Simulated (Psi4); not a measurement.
# One shape, several levels: CHF (SMILES [CH]F)

Wanted: a comparison of 3 runs (B3LYP/aug-cc-pVTZ, CAM-B3LYP/aug-cc-pVTZ, M06-2X/aug-cc-pVTZ) of CHF. 

The calculation is run with Psi4 1.11.

1 further run of the same task is left out (set aside as unsound or not needed).

**1. Starting point**

CHF: 3 atoms, total charge 0, spin state singlet. SMILES: `[CH]F`. One bond was lengthened or shortened from a relaxed shape.

Bond lengths: C1–F2 1.316 Å, C1–H3 1.229 Å. Angles: F2–C1–H3 121.3°.

**2. Energy and gradient at B3LYP/aug-cc-pVTZ (run 1)**

chf.json

```json
{
 "schema_name": "qcschema_input",
 "schema_version": 1,
 "molecule": {
  "schema_name": "qcschema_molecule",
  "schema_version": 2,
  "symbols": ["C", "F", "H"],
  "geometry": [-0.03986566, -0.88566172, -0.1110044, 2.03456229, -0.22820711, 1.09188187, -1.59014784, 0.70008684, -0.80086593],
  "molecular_charge": 0,
  "molecular_multiplicity": 1,
  "fix_symmetry": "c1",
  "fix_com": true,
  "fix_orientation": true
 },
 "driver": "gradient",
 "model": {
  "method": "b3lyp",
  "basis": "aug-cc-pVTZ"
 },
 "keywords": {
  "reference": "rks",
  "puream": true,
  "e_convergence": 1e-09,
  "d_convergence": 1e-08,
  "scf_type": "pk",
  "dft_radial_points": 99,
  "dft_spherical_points": 590
 }
}
```

Launch:

```bash
$ psi4 --qcschema chf.json -n 1 --memory 1600MB
```

stdout:

```text
[...]
  Running in c1 symmetry.
[...]
  Nuclear repulsion =   26.447506383726335
[...]
  Multiplicity = 1
[...]
  Nalpha       = 8
  Nbeta        = 8
[...]
    Number of basis functions: 115
[...]
   @RKS iter   1:  -138.40617080265488   -3.89744e-01   2.44310e-03 DIIS/ADIIS
[...]
   @RKS iter   9:  -138.44504708987063   -3.28839e-11   6.80880e-09 DIIS
[...]
    Orbital Energies [Eh]
    ---------------------
    Doubly Occupied:
       1A    -24.773926     2A    -10.324402     3A     -1.299160
       4A     -0.690138     5A     -0.546071     6A     -0.524760
       7A     -0.495236     8A     -0.243671
[...]
  @RKS Final Energy:  -138.44504708987063
   => Energetics <=
    Nuclear Repulsion Energy =             26.4475063837263349
    One-Electron Energy =                -242.6529777636548602
    Two-Electron Energy =                  90.7566445108320039
    DFT Exchange-Correlation Energy =     -12.9962202207740969
    Empirical Dispersion Energy =           0.0000000000000000
    VV10 Nonlocal Energy =                  0.0000000000000000
    Total Energy =                       -138.4450470898706271
[...]
 Multipole Moments:
 ------------------------------------------------------------------------------------
     Multipole            Electronic (a.u.)      Nuclear  (a.u.)        Total (a.u.)
 ------------------------------------------------------------------------------------
 L = 1.  Multiply by 2.5417464519 to convert [e a0] to [Debye]
 Dipole X            :        -16.6319856           16.4817188           -0.1502668
 Dipole Y            :          7.2307099           -6.6677475            0.5629624
 Dipole Z            :         -8.3857136            8.3600445           -0.0256691
 Magnitude           :                                                    0.5832372
[...]
  -Total Gradient:
     Atom            X                  Y                   Z
    ------   -----------------  -----------------  -----------------
       1        0.019704247380     0.024952351647     0.013308984324
       2        0.028231330660    -0.026518275857     0.012800148486
       3       -0.047932298234     0.001569271051    -0.026106998697
[...]
```

The result, in JSON:

```text
{
 "driver": "gradient",
 "model": {
  "method": "b3lyp",
  "basis": "aug-cc-pVTZ"
 },
 "success": true,
 "return_result": [0.019704247379528403, 0.02495235164675623, 0.013308984324390774, 0.028231330659896053, -0.026518275856908864, 0.012800148486104446, -0.04793229823413363, 0.0015692710508752733, -0.02610699869692161],
 "properties": {
  "calcinfo_nbasis": 115,
  "calcinfo_nmo": 115,
  "calcinfo_nalpha": 8,
  "calcinfo_nbeta": 8,
  "calcinfo_natom": 3,
  "nuclear_repulsion_energy": 26.447506383726335,
  "return_energy": -138.44504708987063,
  "return_gradient": [0.019704247379528403, 0.02495235164675623, 0.013308984324390774, 0.028231330659896053, -0.026518275856908864, 0.012800148486104446, -0.04793229823413363, 0.0015692710508752733, -0.02610699869692161],
  "scf_one_electron_energy": -242.65297776365486,
  "scf_two_electron_energy": 90.756644510832,
  "scf_xc_energy": -12.996220220774097,
  "scf_dipole_moment": [-0.15026677808165445, 0.5629623930523273, -0.025669061243521085],
  "scf_total_energy": -138.44504708987063,
  "scf_total_gradient": [0.019704247379528403, 0.02495235164675623, 0.013308984324390774, 0.028231330659896053, -0.026518275856908864, 0.012800148486104446, -0.04793229823413363, 0.0015692710508752733, -0.02610699869692161],
  "scf_iterations": 9
 }
}
```

Wall time 13 s (1 thread of AMD EPYC 9R45 (Zen 5), shared host); peak memory 0.67 GiB.

**3. Energy and gradient at CAM-B3LYP/aug-cc-pVTZ (run 2)**

calc.inp

```
memory 1600 MB

molecule molecule1 {
  0 1
  C
  F 1 R2
  H 1 R3 2 A3

  R2 = 1.315773
  R3 = 1.229
  A3 = 121.33649
  symmetry c1
}

set basis aug-cc-pVTZ
set puream true
set e_convergence 1e-09
set d_convergence 1e-08
set scf_type pk
set dft_radial_points 99
set dft_spherical_points 590

result, w = gradient('cam-b3lyp', return_wfn=True)
oeprop(w, 'MAYER_INDICES', 'MULLIKEN_CHARGES', 'QUADRUPOLE')
```

Launch:

```bash
$ psi4 -n 1 calc.inp calc.out
```

calc.out:

```text
[...]
  Running in c1 symmetry.
[...]
  Nuclear repulsion =   26.447499965260370
[...]
  Multiplicity = 1
[...]
  Nalpha       = 8
  Nbeta        = 8
[...]
    Number of basis functions: 115
[...]
   @RKS iter   1:  -138.37088340952906   -5.11915e-01   2.07506e-03 DIIS/ADIIS
[...]
   @RKS iter  10:  -138.39742517650240   -1.60298e-11   6.04395e-09 DIIS
[...]
  @RKS Final Energy:  -138.39742517650240
   => Energetics <=
    Nuclear Repulsion Energy =             26.4474999652603699
    One-Electron Energy =                -242.6420919570731485
    Two-Electron Energy =                  89.6265586044047637
    DFT Exchange-Correlation Energy =     -11.8293917890943820
    Empirical Dispersion Energy =           0.0000000000000000
    VV10 Nonlocal Energy =                  0.0000000000000000
    Total Energy =                       -138.3974251765023951
[...]
  -Total Gradient:
     Atom            X                  Y                   Z
    ------   -----------------  -----------------  -----------------
       1       -0.015194156283    -0.024882227588    -0.000000000000
       2        0.033959545911    -0.029119187391    -0.000000000000
       3       -0.018767705382     0.053996674309    -0.000000000000
[...]
 Multipole Moments:
 ------------------------------------------------------------------------------------
     Multipole            Electronic (a.u.)      Nuclear  (a.u.)        Total (a.u.)
 ------------------------------------------------------------------------------------
 L = 1.  Multiply by 2.5417464519 to convert [e a0] to [Debye]
 Dipole X            :          0.3739645           -0.9842778           -0.6103133
 Dipole Y            :         -1.8213477            1.8359532            0.0146055
 Dipole Z            :          0.0000000            0.0000000            0.0000000
 Magnitude           :                                                    0.6104881
 L = 2.  Multiply by 1.3450342976 to convert [e a0^2] to [Debye ang]
 Quadrupole XX       :        -13.1881814            3.7496336           -9.4385477
 Quadrupole XY       :          3.4734684           -5.1336042           -1.6601358
[...]
  Mulliken Charges: (a.u.)
   Center  Symbol    Alpha    Beta     Spin     Total
       1     C     3.06928  3.06928  0.00000 -0.13856
       2     F     4.56860  4.56860  0.00000 -0.13720
       3     H     0.36212  0.36212  0.00000  0.27576
   Total alpha =  8.00000, Total beta =  8.00000, Total charge = -0.00000
  Mayer Bond Indices:
[...]
```

Wall time 21 s (1 thread of AMD EPYC 9R45 (Zen 5), shared host); peak memory 0.84 GiB.

**4. Energy and gradient at M06-2X/aug-cc-pVTZ (run 3)**

job.dat

```
memory 1600 MB

molecule molecule1 {
  0 1
  C     -0.021096    -0.468672    -0.058741
  F      1.076644    -0.120762     0.577799
  H     -0.841470     0.370470    -0.423800
  symmetry c1
  no_reorient
  no_com
}

set basis aug-cc-pVTZ
set puream true
set e_convergence 1e-09
set d_convergence 1e-08
set scf_type pk
set dft_radial_points 99
set dft_spherical_points 590

energy_value, wavefunction = gradient("m06-2x", return_wfn=True)
oeprop(wavefunction, "DIPOLE", "MAYER_INDICES", "LOWDIN_CHARGES", title="M06-2X")
print_variables()
```

Launch:

```bash
$ psi4 -i job.dat -o job.out -n 1
```

job.out:

```text
[...]
  Running in c1 symmetry.
[...]
  Nuclear repulsion =   26.447506324792876
[...]
  Multiplicity = 1
[...]
  Nalpha       = 8
  Nbeta        = 8
[...]
    Number of basis functions: 115
[...]
   @RKS iter   1:  -138.37122476322043   -5.09527e-01   1.76701e-03 ADIIS/DIIS
[...]
   @RKS iter  10:  -138.39064557885862   -1.25908e-11   5.98423e-09 DIIS
[...]
    Orbital Energies [Eh]
    ---------------------
    Doubly Occupied:
       1A    -25.325461     2A    -10.689890     3A     -1.436160
       4A     -0.780900     5A     -0.633862     6A     -0.608741
       7A     -0.573227     8A     -0.301734
[...]
  @RKS Final Energy:  -138.39064557885862
   => Energetics <=
    Nuclear Repulsion Energy =             26.4475063247928759
    One-Electron Energy =                -242.6151781210020602
    Two-Electron Energy =                  85.4788846400650471
    DFT Exchange-Correlation Energy =      -7.7018584227144764
    Empirical Dispersion Energy =           0.0000000000000000
    VV10 Nonlocal Energy =                  0.0000000000000000
    Total Energy =                       -138.3906455788586243
[...]
  -Total Gradient:
     Atom            X                  Y                   Z
    ------   -----------------  -----------------  -----------------
       1        0.016574935616     0.021344388960     0.011231048689
       2        0.034654780204    -0.025283264028     0.016444263844
       3       -0.051270177955     0.003911492043    -0.027700240690
[...]
 Multipole Moments:
 ------------------------------------------------------------------------------------
     Multipole            Electronic (a.u.)      Nuclear  (a.u.)        Total (a.u.)
 ------------------------------------------------------------------------------------
 L = 1.  Multiply by 2.5417464519 to convert [e a0] to [Debye]
 Dipole X            :        -16.6877239           16.4817188           -0.2060051
 Dipole Y            :          7.2323585           -6.6677475            0.5646110
 Dipole Z            :         -8.4160899            8.3600444           -0.0560455
 Magnitude           :                                                    0.6036264
[...]
```

It took 22 s on 1 thread of AMD EPYC 9R45 (Zen 5), shared host; peak memory 0.69 GiB.

**5. All runs side by side**

```csv
run,level,energy (Eh),dipole moment (D),HOMO energy (eV),LUMO energy (eV),wall time
1,B3LYP/aug-cc-pVTZ,-138.445047,1.48,-6.63,-3.29,13 s
2,CAM-B3LYP/aug-cc-pVTZ,-138.397425,1.55,-8.31,-1.72,21 s
3,M06-2X/aug-cc-pVTZ,-138.390646,1.53,-8.21,-1.78,22 s
```

**6. Summary of results**

```
                       quantity          value
            run 3: total energy  -138.39065 Eh
           run 3: dipole moment         1.53 D
             run 3: HOMO energy       -8.21 eV
             run 3: LUMO energy       -1.78 eV
           run 3: HOMO–LUMO gap        6.43 eV
run 3: largest force on an atom     3.003 eV/Å
```

In words: The dipole moment (its size) runs from 1.48 D (B3LYP/aug-cc-pVTZ) to 1.55 D (CAM-B3LYP/aug-cc-pVTZ). The HOMO–LUMO gap runs from 3.34 eV (B3LYP/aug-cc-pVTZ) to 6.59 eV (CAM-B3LYP/aug-cc-pVTZ). Totals of different functionals can't be ranked against each other. All runs together took 56 s, the longest 22 s.
